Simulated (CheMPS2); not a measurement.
# BNH3 (SMILES [BH]N): a chain of runs, part 3 of 4

CheMPS2 1.8.12. Earlier steps stand in the parts before.

### 4 A single-point energy at DMRG/STO-3G (ground state) (run 5)

Contents of prepare.py:

```python
import numpy as np
from pyscf import ao2mo, gto, lo, mcscf, scf
from pyscf.tools import fcidump

geom = """
B      0.705780    -0.341620     0.539950
N     -0.168710     0.403420    -0.210620
H      0.536730    -1.486940     0.723750
H     -1.006670     0.036070    -0.653090
H     -0.067120     1.389060    -0.399980
"""
mol = gto.M(
    atom=geom,
    basis="sto-3g",
    spin=1,
    verbose=4,
)
print("basis functions: %d" % (mol.nao))
mf = scf.ROHF(mol)
mf.conv_tol = 1e-10
mf.max_cycle = 200
mf.kernel()
if not mf.converged:
    mf = mf.newton().run(mf.mo_coeff, mf.mo_occ)
print("SCF energy: %.10f" % (mf.e_tot))
# split localisation
mo = mf.mo_coeff.copy()
for a, b in ((2, 7), (8, 13)):
    if b - a > 1:
        mo[:, a:b] = lo.Boys(mol, mo[:, a:b]).kernel()
mf.mo_coeff = mo
# write the integrals of the correlated orbitals
cas = mcscf.CASCI(mf, 11, 11)
h1, ecore = cas.get_h1eff()
fcidump.from_integrals("FCIDUMP", h1, cas.get_h2eff(), 11, 11, nuc=ecore, ms=1)
```

Contents of chemps2.input:

```
FCIDUMP = FCIDUMP
GROUP = 0
MULTIPLICITY = 2
NELECTRONS = 11
IRREP = 0
EXCITATION = 0
SWEEP_STATES = 25, 50, 50
SWEEP_ENERGY_CONV = 1e-05, 1e-05, 1e-07
SWEEP_MAX_SWEEPS = 3, 4, 6
SWEEP_NOISE_PREFAC = 0.05, 0.005, 0.0
SWEEP_DVDSON_RTOL = 3e-05, 3e-05, 3e-06
NOCC = 0
NACT = 11
NVIR = 0
MOLCAS_FIEDLER = TRUE
PRINT_CORR = TRUE
TMP_FOLDER = .
```

Launch:

```console
$ python prepare.py && chemps2 --file=chemps2.input
```

The log of the run:

```text
$ python prepare.py

[INPUT] verbose = 4
[INPUT] num. atoms = 5
[INPUT] num. electrons = 15
[INPUT] charge = 0
[INPUT] spin (= nelec alpha-beta = 2S) = 1
[INPUT] symmetry False subgroup None
[INPUT] Mole.unit = angstrom
[INPUT] Symbol           X                Y                Z      unit          X                Y                Z       unit  Magmom
[INPUT]  1 B      0.705780000000  -0.341620000000   0.539950000000 AA    1.333730904196  -0.645568238674   1.020357620959 Bohr   0.0
[INPUT]  2 N     -0.168710000000   0.403420000000  -0.210620000000 AA   -0.318815694475   0.762353313172  -0.398014116356 Bohr   0.0
[INPUT]  3 H      0.536730000000  -1.486940000000   0.723750000000 AA    1.014272702838  -2.809909363661   1.367689282654 Bohr   0.0
[INPUT]  4 H     -1.006670000000   0.036070000000  -0.653090000000 AA   -1.902330597816   0.068162421313  -1.234161234692 Bohr   0.0
[INPUT]  5 H     -0.067120000000   1.389060000000  -0.399980000000 AA   -0.126838417481   2.624942970588  -0.755852655304 Bohr   0.0

nuclear repulsion = 27.9262147839337
number of shells = 9
number of NR pGTOs = 39
number of NR cGTOs = 13
basis = sto-3g
ecp = {}
CPU time:         0.26
basis functions: 13

******** <class 'pyscf.scf.rohf.ROHF'> ********
method = ROHF
initial guess = minao
damping factor = 0
level_shift factor = 0
DIIS = <class 'pyscf.scf.diis.CDIIS'>
diis_start_cycle = 1
diis_space = 8
diis_damp = 0
SCF conv_tol = 1e-10
SCF conv_tol_grad = None
SCF max_cycles = 200
direct_scf = True
direct_scf_tol = 1e-13
chkfile to save SCF result = tmploukx39u
max_memory 1800 MB (current use 108 MB)
num. doubly occ = 7  num. singly occ = 1
Set gradient conv threshold to 1e-05
init E= -79.9197433112156
  HOMO = 0.0323922968584087  LUMO = 0.231464790708197  gap/eV = 5.41704
cycle= 1 E= -79.7621474697814  delta_E= 0.158  |g|= 0.235  |ddm|=  1.9
  HOMO = 0.0506312231294644  LUMO = 0.382254990510497  gap/eV = 9.02394
cycle= 2 E= -79.7994693297726  delta_E= -0.0373  |g|= 0.057  |ddm|= 0.438
  HOMO = 0.036997742724546  LUMO = 0.366243680849331  gap/eV = 8.95924
cycle= 3 E= -79.801695343193  delta_E= -0.00223  |g|= 0.0194  |ddm|= 0.0916
  HOMO = 0.0282477199661572  LUMO = 0.364245602012196  gap/eV = 9.14297
cycle= 4 E= -79.8018650340155  delta_E= -0.00017  |g|= 0.00218  |ddm|= 0.0284
  HOMO = 0.0297029607888775  LUMO = 0.365599375405205  gap/eV = 9.14021
cycle= 5 E= -79.8018691554476  delta_E= -4.12e-06  |g|= 0.000769  |ddm|= 0.00439
  HOMO = 0.029481745234252  LUMO = 0.365389077318137  gap/eV = 9.14050
cycle= 6 E= -79.8018695759421  delta_E= -4.2e-07  |g|= 0.000196  |ddm|= 0.00135
  HOMO = 0.0294633795820591  LUMO = 0.365397175219535  gap/eV = 9.14122
cycle= 7 E= -79.8018696066023  delta_E= -3.07e-08  |g|= 2.36e-05  |ddm|= 0.000433
  HOMO = 0.0294552281183634  LUMO = 0.365395996684217  gap/eV = 9.14141
cycle= 8 E= -79.8018696069171  delta_E= -3.15e-10  |g|= 3.49e-06  |ddm|= 4.39e-05
  HOMO = 0.0294555688660599  LUMO = 0.365396013223488  gap/eV = 9.14141
cycle= 9 E= -79.8018696069251  delta_E= -7.99e-12  |g|= 4.83e-07  |ddm|= 6.14e-06
  HOMO = 0.0294555190674594  LUMO = 0.365395976074454  gap/eV = 9.14141
Extra cycle  E= -79.8018696069252  delta_E= -1.28e-13  |g|= 1.58e-07  |ddm|= 7.59e-07
converged SCF energy = -79.8018696069252
SCF energy: -79.8018696069

******** <class 'pyscf.lo.boys.Boys'> ********
conv_tol = 1e-06
conv_tol_grad = None
max_cycle = 100
max_stepsize = 0.05
max_iters = 20
kf_interval = 5
kf_trust_region = 5
ah_start_tol = 1000000000.0
ah_start_cycle = 1
ah_level_shift = 0
ah_conv_tol = 1e-12
ah_lindep = 1e-14
ah_max_cycle = 40
ah_trust_region = 3
init_guess = atomic
algorithm = ciah
Set conv_tol_grad to 0.000316228
Init f(x)= 14.974651488888  |g|= 3.04716
macro= 1  f(x)= 13.887415539398  delta_f= -1.08724  |g|= 4.73431  2 KF 10 Hx
macro= 2  f(x)= 12.19993946616  delta_f= -1.68748  |g|= 7.01511  2 KF 10 Hx
macro= 3  f(x)= 11.235721475007  delta_f= -0.964218  |g|= 4.49643  2 KF 10 Hx
macro= 4  f(x)= 10.988636948115  delta_f= -0.247085  |g|= 0.237937  3 KF 6 Hx
macro= 5  f(x)= 10.988604625796  delta_f= -3.23223e-05  |g|= 0.00152471  2 KF 5 Hx
macro= 6  f(x)= 10.988604625796  delta_f= -7.10543e-15  |g|= 1.36198e-05  1 KF 1 Hx
macro X = 6  f(x)= 10.988604625796  |g|= 1.36198e-05  12 intor 12 KF 42 Hx

******** <class 'pyscf.lo.boys.Boys'> ********
conv_tol = 1e-06
conv_tol_grad = None
max_cycle = 100
max_stepsize = 0.05
max_iters = 20
kf_interval = 5
kf_trust_region = 5
ah_start_tol = 1000000000.0
ah_start_cycle = 1
ah_level_shift = 0
ah_conv_tol = 1e-12
ah_lindep = 1e-14
ah_max_cycle = 40
ah_trust_region = 3
init_guess = atomic
algorithm = ciah
Set conv_tol_grad to 0.000316228
Init f(x)= 17.007504831817  |g|= 4.13321
macro= 1  f(x)= 15.832723857555  delta_f= -1.17478  |g|= 2.13043  2 KF 10 Hx
macro= 2  f(x)= 15.735845717406  delta_f= -0.0968781  |g|= 0.839443  2 KF 10 Hx
macro= 3  f(x)= 15.725260472169  delta_f= -0.0105852  |g|= 0.0173009  3 KF 6 Hx
macro= 4  f(x)= 15.725260255884  delta_f= -2.16285e-07  |g|= 6.92927e-05  2 KF 4 Hx
macro X = 4  f(x)= 15.725260255884  |g|= 6.92927e-05  8 intor 9 KF 30 Hx

$ chemps2 --file=chemps2.input

Running chemps2 version 1.8.12 () with the following options:

[... 53 lines left out ...]
***     Minimum energy           = -79.7199359356125
***     Maximum discarded weight = 0
[... 22 lines left out ...]
***     Minimum energy           = -79.9021831147609
***     Maximum discarded weight = 6.50019267082048e-05
[... 6 lines left out ...]
***     Minimum energy           = -79.9057263320553
***     Maximum discarded weight = 0.00012878316882531
[... 5 lines left out ...]
***     Minimum energy           = -79.9060649084001
***     Maximum discarded weight = 0.000143608409450649
[... 6 lines left out ...]
***     Minimum energy           = -79.9061325959313
***     Maximum discarded weight = 0.000143997128920667
[... 5 lines left out ...]
***     Minimum energy           = -79.906136042736
***     Maximum discarded weight = 0.000144687138480836
[... 7 lines left out ...]
***     Maximum discarded weight during the last sweep     = 0.000144687138480836
[... 5 lines left out ...]
***     Minimum energy           = -79.9068688745031
***     Maximum discarded weight = 8.75319300242345e-06
[... 5 lines left out ...]
***     Minimum energy           = -79.9070287151806
***     Maximum discarded weight = 3.00546046945582e-05
[... 6 lines left out ...]
***     Minimum energy           = -79.9071060849071
***     Maximum discarded weight = 3.60192327236687e-05
[... 5 lines left out ...]
***     Minimum energy           = -79.907146079919
***     Maximum discarded weight = 3.71722462233438e-05
[... 6 lines left out ...]
***     Minimum energy           = -79.907147259616
***     Maximum discarded weight = 3.73211166028608e-05
[... 5 lines left out ...]
***     Minimum energy           = -79.9071474556434
***     Maximum discarded weight = 3.73406863763846e-05
[... 7 lines left out ...]
***     Maximum discarded weight during the last sweep     = 3.73406863763846e-05
[... 5 lines left out ...]
***     Minimum energy           = -79.9071475702995
***     Maximum discarded weight = 3.73750687974395e-05
[... 5 lines left out ...]
***     Minimum energy           = -79.9071475796344
***     Maximum discarded weight = 3.73777211638329e-05
[... 6 lines left out ...]
***     Minimum energy encountered during the last sweep   = -79.9071475796344
***     Maximum discarded weight during the last sweep     = 3.73777211638329e-05
******************************************************************
********************************************
***  2-RDM and Correlations calculation  ***
********************************************
   N(N-1)                     = 110
   Double trace of DMRG 2-RDM = 110
   Econst + 0.5 * trace(2DM-A * Ham) = -79.9070359121784
   NOON of irrep A = [ 1.98723143977033 , 1.97902015297697 , 1.97576649030891 , 1.97495360191394 , 1.95961012267179 , 0.998623891001001 , 0.0425880633508802 , 0.0237684262832502 , 0.0227459518046347 , 0.0190911922540297 , 0.0166006676642705 ].
   Single-orbital entropies (Hamiltonian index order is used!) = [ 0.0894873919228161 , 0.0853029769925578 , 0.148857504850663 , 0.0843422026591352 , 0.148927103491656 , 0.736482682809754 , 0.154404522020277 , 0.0872082098626544 , 0.0924922300814738 , 0.0711608388165223 , 0.154308325264802 ].
   Idistance(0) = 0.926207001139303
   Idistance(1) = 1.78624866876017
   Idistance(2) = 5.23937620077938
***************************************************
***  Timing information 2-RDM and Correlations  ***
***************************************************
***     Elapsed wall time        = 0.062798 seconds
***************************************************
--------------------------------------------------------
Spin correlation function = 4 * ( < S_i^z S_j^z > - < S_i^z > * < S_j^z > )
Hamiltonian index order is used!

   Columns 1 to 8

    0.006684   -0.001237   -0.001255   -0.000048   -0.001265   -0.000069    0.000291    0.000338
   -0.001237    0.005921   -0.001173   -0.000078   -0.001188    0.000015    0.000155   -0.002405
   -0.001255   -0.001173    0.019743   -0.000688   -0.003338   -0.006208   -0.000275    0.000292
[... 7 lines of this table left out ...]
    0.000288    0.000155   -0.009381   -0.000382   -0.000273    0.002286   -0.003183   -0.001090

   Columns 9 to 11

   -0.002533   -0.000109    0.000288
    0.000350   -0.000175    0.000155
    0.000328   -0.000054   -0.009381
[... 7 lines of this table left out ...]
   -0.001168   -0.000716    0.020732

--------------------------------------------------------
Spin-flip correlation function = < S_i^+ S_j^- > + < S_i^- S_j^+ >
Hamiltonian index order is used!

   Columns 1 to 8

    0.006684   -0.001237   -0.001255   -0.000048   -0.001265   -0.000069    0.000291    0.000338
   -0.001237    0.005921   -0.001173   -0.000078   -0.001188    0.000015    0.000155   -0.002405
   -0.001255   -0.001173    0.019743   -0.000688   -0.003338   -0.006208   -0.000275    0.000292
[... 7 lines of this table left out ...]
    0.000288    0.000155   -0.009381   -0.000382   -0.000273    0.002286   -0.003183   -0.001090

   Columns 9 to 11

   -0.002533   -0.000109    0.000288
    0.000350   -0.000175    0.000155
    0.000328   -0.000054   -0.009381
[... 7 lines of this table left out ...]
   -0.001168   -0.000716    0.020732

--------------------------------------------------------
Density correlation function = < n_i n_j > - < n_i > * < n_j >
Hamiltonian index order is used!

   Columns 1 to 8

    0.036696    0.001784    0.001931    0.000197    0.001932   -0.000193   -0.002261   -0.002261
    0.001784    0.036128    0.001825    0.000222    0.001834   -0.000227   -0.002135   -0.034719
    0.001931    0.001825    0.043942    0.001046    0.006918   -0.000257   -0.011563   -0.002946
[... 7 lines of this table left out ...]
   -0.002251   -0.002120   -0.036761   -0.003866   -0.011567   -0.001894    0.008446    0.001692

   Columns 9 to 11

   -0.035204   -0.000370   -0.002251
   -0.002248   -0.000345   -0.002120
   -0.003122   -0.001013   -0.036761
[... 7 lines of this table left out ...]
    0.001872    0.000865    0.045585

--------------------------------------------------------
Singlet diradical correlation function = < d_i,up d_j,down > + < d_i,down d_j,up > - < d_i,up > * < d_j,down > - < d_i,down > * < d_j,up >
Hamiltonian index order is used!

   Columns 1 to 8

   -0.000022    0.001475    0.001555    0.000124    0.001561   -0.000452    0.000804    0.000590
    0.001475   -0.000018    0.001462    0.000153    0.001473   -0.000254    0.000836    0.003327
    0.001555    0.001462   -0.000195    0.000864    0.005008    0.002420    0.005013    0.000798
[... 7 lines of this table left out ...]
    0.000806    0.000833    0.011800    0.001101    0.005011   -0.002322    0.005644    0.001355

   Columns 9 to 11

    0.003618    0.000223    0.000806
    0.000600    0.000228    0.000833
    0.000866    0.000434    0.011800
[... 7 lines of this table left out ...]
    0.001475    0.000793   -0.000215

--------------------------------------------------------
Two-orbital mutual information = 0.5 * ( s1(i) + s1(j) - s2(i,j) ) * ( 1 - delta(i,j) )
Hamiltonian index order is used!

   Columns 1 to 8

    0           0.003782    0.002726    0.000173    0.002820    0.001830    0.002222    0.002841
    0.003782    0           0.002619    0.000332    0.002759    0.000759    0.002193    0.054752
    0.002726    0.002619    0           0.001478    0.013212    0.003059    0.021835    0.003055
[... 7 lines of this table left out ...]
    0.002183    0.002123    0.065415    0.003886    0.021939    0.003585    0.015735    0.002311

   Columns 9 to 11

    0.055233    0.000362    0.002183
    0.002882    0.000349    0.002123
    0.003167    0.000851    0.065415
[... 7 lines of this table left out ...]
    0.002425    0.001372    0

--------------------------------------------------------
```

Wall time 6.2 s (1 thread of AMD EPYC 9R45 (Zen 5), shared host); peak memory 0.12 GiB.

Runs 6 to 13 aren't shown in full; the table further down has their settings and results.

(Part 3 of 4 ends here.)
